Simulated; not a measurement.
Molecular dynamics of C2H6Si

Input:

```yaml
crystal:
  periodic: [false, false, false]
  atoms:
    - { symbol: C, position_ang: [-0.635072, 0.651892, -0.621866] }
    - { symbol: C, position_ang: [0.532897, -0.263424, -0.222178] }
    - { symbol: Si, position_ang: [1.301758, -0.629175, 1.36646] }
    - { symbol: H, position_ang: [-1.427133, 0.083615, -1.140438] }
    - { symbol: H, position_ang: [-0.271183, 1.417701, -1.33227] }
    - { symbol: H, position_ang: [-1.075197, 1.159649, 0.249639] }
    - { symbol: H, position_ang: [0.949915, -0.764064, -1.119915] }
    - { symbol: H, position_ang: [0.474718, -1.722202, 0.64567] }
    - { symbol: H, position_ang: [0.237797, 0.019708, 2.157799] }
basis:
  gaussian: { orbitals: STO-3G }
hamiltonian:
  xc: b3lyp
md:
  timestep: 0.5
  n_steps: 200
  ensemble: nve
  temperature: 100.0
  initial_velocities: maxwell_boltzmann
  seed: 3533
```

Run as:

```bash
$ dft run input.yaml --threads 1 --pin off --max-ram 2048MiB --backend cpu --events-out ev --progress --plain --runs-dir out
```

It starts at the highest image of a converged band, a first-order saddle point between two minima.

Output, in part (one step line in 4, the closing report, with atoms numbered from 0):

```
md step     0: t =     0.00 fs  T =   100.0 K  F+E_penalty+E_count = -9928.74740691 eV  E_kin = 0.090482 eV  conserved = -9928.65692491 eV  (22 SCF iters)
md step     4: t =     2.00 fs  T =    74.9 K  F+E_penalty+E_count = -9928.72430755 eV  E_kin = 0.067758 eV  conserved = -9928.65654988 eV  (21 SCF iters)
md step     8: t =     4.00 fs  T =    63.2 K  F+E_penalty+E_count = -9928.71386289 eV  E_kin = 0.057188 eV  conserved = -9928.65667493 eV  (21 SCF iters)
md step    12: t =     6.00 fs  T =    60.1 K  F+E_penalty+E_count = -9928.71089107 eV  E_kin = 0.054377 eV  conserved = -9928.65651397 eV  (21 SCF iters)
md step    16: t =     8.00 fs  T =    95.7 K  F+E_penalty+E_count = -9928.74298380 eV  E_kin = 0.086576 eV  conserved = -9928.65640804 eV  (21 SCF iters)
md step    20: t =    10.00 fs  T =   196.0 K  F+E_penalty+E_count = -9928.83382144 eV  E_kin = 0.177390 eV  conserved = -9928.65643188 eV  (23 SCF iters)
md step    24: t =    12.00 fs  T =   387.2 K  F+E_penalty+E_count = -9929.00602809 eV  E_kin = 0.350304 eV  conserved = -9928.65572400 eV  (24 SCF iters)
md step    28: t =    14.00 fs  T =   817.4 K  F+E_penalty+E_count = -9929.39618077 eV  E_kin = 0.739611 eV  conserved = -9928.65656977 eV  (24 SCF iters)
md step    32: t =    16.00 fs  T =  1286.9 K  F+E_penalty+E_count = -9929.82445940 eV  E_kin = 1.164416 eV  conserved = -9928.66004338 eV  (23 SCF iters)
md step    36: t =    18.00 fs  T =  1337.5 K  F+E_penalty+E_count = -9929.86724759 eV  E_kin = 1.210223 eV  conserved = -9928.65702430 eV  (25 SCF iters)
md step    40: t =    20.00 fs  T =  1238.5 K  F+E_penalty+E_count = -9929.78116095 eV  E_kin = 1.120585 eV  conserved = -9928.66057565 eV  (25 SCF iters)
md step    44: t =    22.00 fs  T =   755.1 K  F+E_penalty+E_count = -9929.33836637 eV  E_kin = 0.683249 eV  conserved = -9928.65511728 eV  (26 SCF iters)
md step    48: t =    24.00 fs  T =   912.5 K  F+E_penalty+E_count = -9929.48169329 eV  E_kin = 0.825687 eV  conserved = -9928.65600645 eV  (25 SCF iters)
md step    52: t =    26.00 fs  T =  1510.5 K  F+E_penalty+E_count = -9930.02810215 eV  E_kin = 1.366703 eV  conserved = -9928.66139887 eV  (25 SCF iters)
md step    56: t =    28.00 fs  T =  1618.1 K  F+E_penalty+E_count = -9930.12096926 eV  E_kin = 1.464052 eV  conserved = -9928.65691703 eV  (22 SCF iters)
md step    60: t =    30.00 fs  T =  1518.9 K  F+E_penalty+E_count = -9930.03552785 eV  E_kin = 1.374372 eV  conserved = -9928.66115562 eV  (24 SCF iters)
md step    64: t =    32.00 fs  T =   839.2 K  F+E_penalty+E_count = -9929.41516078 eV  E_kin = 0.759364 eV  conserved = -9928.65579686 eV  (26 SCF iters)
md step    68: t =    34.00 fs  T =   606.5 K  F+E_penalty+E_count = -9929.20481243 eV  E_kin = 0.548785 eV  conserved = -9928.65602752 eV  (26 SCF iters)
md step    72: t =    36.00 fs  T =   761.0 K  F+E_penalty+E_count = -9929.35041546 eV  E_kin = 0.688556 eV  conserved = -9928.66185923 eV  (25 SCF iters)
md step    76: t =    38.00 fs  T =   517.0 K  F+E_penalty+E_count = -9929.12037622 eV  E_kin = 0.467794 eV  conserved = -9928.65258271 eV  (25 SCF iters)
md step    80: t =    40.00 fs  T =   959.6 K  F+E_penalty+E_count = -9929.53226596 eV  E_kin = 0.868280 eV  conserved = -9928.66398587 eV  (26 SCF iters)
md step    84: t =    42.00 fs  T =   648.0 K  F+E_penalty+E_count = -9929.24278336 eV  E_kin = 0.586308 eV  conserved = -9928.65647525 eV  (26 SCF iters)
md step    88: t =    44.00 fs  T =   633.4 K  F+E_penalty+E_count = -9929.22887276 eV  E_kin = 0.573112 eV  conserved = -9928.65576089 eV  (26 SCF iters)
md step    92: t =    46.00 fs  T =  1146.9 K  F+E_penalty+E_count = -9929.70012677 eV  E_kin = 1.037760 eV  conserved = -9928.66236628 eV  (22 SCF iters)
md step    96: t =    48.00 fs  T =  1003.2 K  F+E_penalty+E_count = -9929.56144167 eV  E_kin = 0.907736 eV  conserved = -9928.65370593 eV  (24 SCF iters)
md step   100: t =    50.00 fs  T =  1571.0 K  F+E_penalty+E_count = -9930.08652244 eV  E_kin = 1.421514 eV  conserved = -9928.66500871 eV  (23 SCF iters)
md step   104: t =    52.00 fs  T =  1494.7 K  F+E_penalty+E_count = -9930.01111765 eV  E_kin = 1.352399 eV  conserved = -9928.65871880 eV  (25 SCF iters)
md step   108: t =    54.00 fs  T =  1174.8 K  F+E_penalty+E_count = -9929.71944089 eV  E_kin = 1.063014 eV  conserved = -9928.65642649 eV  (25 SCF iters)
md step   112: t =    56.00 fs  T =  1303.4 K  F+E_penalty+E_count = -9929.83865650 eV  E_kin = 1.179299 eV  conserved = -9928.65935789 eV  (25 SCF iters)
md step   116: t =    58.00 fs  T =  1178.4 K  F+E_penalty+E_count = -9929.72603398 eV  E_kin = 1.066279 eV  conserved = -9928.65975463 eV  (25 SCF iters)
md step   120: t =    60.00 fs  T =   970.2 K  F+E_penalty+E_count = -9929.53563576 eV  E_kin = 0.877840 eV  conserved = -9928.65779550 eV  (24 SCF iters)
md step   124: t =    62.00 fs  T =  1040.0 K  F+E_penalty+E_count = -9929.60044026 eV  E_kin = 0.940989 eV  conserved = -9928.65945142 eV  (25 SCF iters)
md step   128: t =    64.00 fs  T =   776.7 K  F+E_penalty+E_count = -9929.36004948 eV  E_kin = 0.702778 eV  conserved = -9928.65727190 eV  (24 SCF iters)
md step   132: t =    66.00 fs  T =   654.9 K  F+E_penalty+E_count = -9929.24876399 eV  E_kin = 0.592557 eV  conserved = -9928.65620719 eV  (25 SCF iters)
md step   136: t =    68.00 fs  T =   868.1 K  F+E_penalty+E_count = -9929.44528349 eV  E_kin = 0.785440 eV  conserved = -9928.65984333 eV  (24 SCF iters)
md step   140: t =    70.00 fs  T =   647.1 K  F+E_penalty+E_count = -9929.24455331 eV  E_kin = 0.585497 eV  conserved = -9928.65905591 eV  (25 SCF iters)
md step   144: t =    72.00 fs  T =   463.2 K  F+E_penalty+E_count = -9929.07496458 eV  E_kin = 0.419127 eV  conserved = -9928.65583793 eV  (25 SCF iters)
md step   148: t =    74.00 fs  T =   820.5 K  F+E_penalty+E_count = -9929.40221444 eV  E_kin = 0.742417 eV  conserved = -9928.65979714 eV  (22 SCF iters)
md step   152: t =    76.00 fs  T =   930.2 K  F+E_penalty+E_count = -9929.49785972 eV  E_kin = 0.841658 eV  conserved = -9928.65620219 eV  (25 SCF iters)
md step   156: t =    78.00 fs  T =  1408.6 K  F+E_penalty+E_count = -9929.93250677 eV  E_kin = 1.274552 eV  conserved = -9928.65795521 eV  (24 SCF iters)
md step   160: t =    80.00 fs  T =  1823.1 K  F+E_penalty+E_count = -9930.31224503 eV  E_kin = 1.649544 eV  conserved = -9928.66270135 eV  (25 SCF iters)
md step   164: t =    82.00 fs  T =  1353.7 K  F+E_penalty+E_count = -9929.87959881 eV  E_kin = 1.224864 eV  conserved = -9928.65473530 eV  (25 SCF iters)
md step   168: t =    84.00 fs  T =  1333.0 K  F+E_penalty+E_count = -9929.86824759 eV  E_kin = 1.206168 eV  conserved = -9928.66207942 eV  (25 SCF iters)
md step   172: t =    86.00 fs  T =  1000.8 K  F+E_penalty+E_count = -9929.56232296 eV  E_kin = 0.905585 eV  conserved = -9928.65673819 eV  (25 SCF iters)
md step   176: t =    88.00 fs  T =   944.6 K  F+E_penalty+E_count = -9929.51049668 eV  E_kin = 0.854689 eV  conserved = -9928.65580730 eV  (25 SCF iters)
md step   180: t =    90.00 fs  T =  1439.5 K  F+E_penalty+E_count = -9929.96366542 eV  E_kin = 1.302507 eV  conserved = -9928.66115855 eV  (25 SCF iters)
md step   184: t =    92.00 fs  T =  1281.5 K  F+E_penalty+E_count = -9929.81899386 eV  E_kin = 1.159547 eV  conserved = -9928.65944676 eV  (25 SCF iters)
md step   188: t =    94.00 fs  T =  1040.1 K  F+E_penalty+E_count = -9929.60087321 eV  E_kin = 0.941144 eV  conserved = -9928.65972919 eV  (25 SCF iters)
md step   192: t =    96.00 fs  T =   841.4 K  F+E_penalty+E_count = -9929.41978796 eV  E_kin = 0.761354 eV  conserved = -9928.65843430 eV  (25 SCF iters)
md step   196: t =    98.00 fs  T =   567.5 K  F+E_penalty+E_count = -9929.16873778 eV  E_kin = 0.513460 eV  conserved = -9928.65527762 eV  (25 SCF iters)
md step   200: t =   100.00 fs  T =   937.7 K  F+E_penalty+E_count = -9929.50705862 eV  E_kin = 0.848493 eV  conserved = -9928.65856563 eV  (23 SCF iters)
Total energy: -9929.50723287 eV, -364.9026603463 hartree
Atom 0 at    -0.674848     0.716979    -0.666029 Å, force     2.936456    -0.518037     1.422856 eV/Å
Atom 1 at     0.342444    -0.529375    -0.255569 Å, force    -2.663216    -1.400639    -1.273241 eV/Å
Atom 2 at     1.397815    -0.577409     1.430386 Å, force    -1.006174    -0.366246    -0.455055 eV/Å
Atom 3 at    -1.040392     0.788082    -1.710178 Å, force     0.326622    -0.585184     0.257356 eV/Å
Atom 4 at     0.121521     1.451770    -0.505295 Å, force    -0.813574     1.548617    -0.492373 eV/Å
Atom 5 at    -1.497059     0.952938     0.028772 Å, force     0.063577    -0.513648     0.089906 eV/Å
Atom 6 at     1.230546    -0.436622    -0.884437 Å, force    -0.060101     0.369510    -1.177235 eV/Å
Atom 7 at    -0.195910    -1.480783    -0.706809 Å, force     1.437026     1.337186     1.788935 eV/Å
Atom 8 at     0.337190    -0.129844     2.381428 Å, force    -0.220616     0.128441    -0.161150 eV/Å
Dipole moment:     0.106227    -0.013767     0.066102 e Å
```

The run went to its last step. The conserved energy stayed within 0.9 meV per atom of its start (net change -0.18 meV per atom), so the integration is sound. The system heated up, since it started high on the potential surface and ran downhill. A run of 0.1 ps of so small a system gives no equilibrium averages. The orbitals stay closed-shell, which can raise the energy where a bond breaks towards radicals; this wasn't checked here. Limits of this set-up: minimal basis.

The step under study would form Si3–H8 and break C2–H8. These pairs go: Si3–H8 1.55 → 2.81 Å, C2–H8 1.70 → 1.18 Å. In the last frame they stand as before the step (other bonds may differ from the relaxed reactants and products). It ends as one piece, C2H6Si. Pairs count as bonded within 1.25 times the sum of covalent radii (0.12 Å more for H–H).

Last frame:

```xyz
9
Properties=species:S:1:pos:R:3
C -0.675 0.717 -0.666
C 0.342 -0.529 -0.256
Si 1.398 -0.577 1.430
H -1.040 0.788 -1.710
H 0.121 1.452 -0.505
H -1.497 0.953 0.029
H 1.230 -0.437 -0.884
H -0.196 -1.481 -0.707
H 0.337 -0.130 2.381
```

The run took 3.4 min on 1 thread of Arm Neoverse V2 (shared host), peak memory 0.09 GiB.
